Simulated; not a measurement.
Input: A basis named .json is the Basis Set Exchange file of that set.

Input:
```yaml
crystal:
  periodic: [false, false, false]
  atoms:
    - {symbol: C, position_ang: [0.03744685, 0.00324337, 0.50825858]}
    - {symbol: F, position_ang: [-0.03836255, 1.09650981, -0.24435931]}
    - {symbol: F, position_ang: [-0.08494317, -1.09763667, -0.22692580]}
    - {symbol: H, position_ang: [0.88507040, -0.00931849, 1.19201449]}
basis:
  gaussian:
    orbitals: def2-QZVPP.json
hamiltonian:
  xc: {name: PBE0}
magnetization: {spin_polarized: true, initial_magnetization: 1}
```

**Question.** Which total energy does the run end on?

**Answer.** -238.20137 Eh (PBE0/def2-QZVPP). The basis has 201 functions.
